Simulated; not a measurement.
1,3-hydrogen shift

Start structure (CH$_{2}$OS, closed shell), relaxed at PBE0-D4/def2-TZVP:

```
5
angstrom
H -0.5017 -1.6338 -0.3540
S 0.6004 -0.9243 -0.6539
C 0.0584 0.5409 0.1724
H 0.8181 1.3389 0.0815
O -0.9753 0.6784 0.7539
```

The step: CH₂OS ([O][CH][SH]) → CH₂OS ([OH][CH][S]); bonds formed: H1–O5; bonds broken: H1–S2. Program: an electronic-structure code. Basis: def2-TZVPP and def2-QZVPP. Cores are frozen in the correlated methods. Extrapolation: Hartree–Fock as exp(−7.88 √X), correlation as X^−2.97. Energies below are by CCSD(T) at an estimated basis limit (MP2 extrapolated from triple and quadruple zeta, plus CCSD(T) − MP2 in triple zeta).

(1) What are the electronic barrier and the energy of the step, from the start structure to the end structure? (An estimate is asked for; the value comes from the calculation.)

T1 diagnostic: at most 0.023.

Results:

(1) By the calculation: Barrier 1.371 eV; step energy 0.028 eV (uphill); reverse barrier, their difference, 1.343 eV. Barrier and step energy count from the start structure, the reverse barrier from the end structure.

The saddle point: One imaginary mode of 1710i cm⁻¹.
```json
{"pair": "H1–O5", "start (Å)": "2.61", "saddle (Å)": "1.35", "end (Å)": "0.97"}
{"pair": "H1–S2", "start (Å)": "1.34", "saddle (Å)": "1.65", "end (Å)": "2.60"}
```

Zero-point energy (harmonic, PBE0-D4): ZPE is 0.764 eV at the start and 0.703 eV at the saddle, so the barrier goes from 1.371 to 1.309 eV.

First-order rate constant out of the start structure at 498 K by transition-state theory, with harmonic vibrational free energies alone and no tunnelling: ΔA‡ = 1.334 eV, so k = (kB T/h) exp(−ΔA‡/kB T) ≈ 10^0 s⁻¹ (an order of magnitude at best: rotation, the number of equivalent paths and anharmonicity are left out).

Labels in which every atom is bracketed show which atoms are joined, not bond orders.

For scale, one of the runs: CCSD(T)/def2-TZVPP, 132 basis functions, launched by `dft run in.yaml --threads 2 --pin off --events-out ev --progress --plain --max-ram 4352MiB`. The run took 9 s on 2 CPU threads of an Arm Neoverse V1 (shared host), with 0.66 GiB of host memory at its peak.
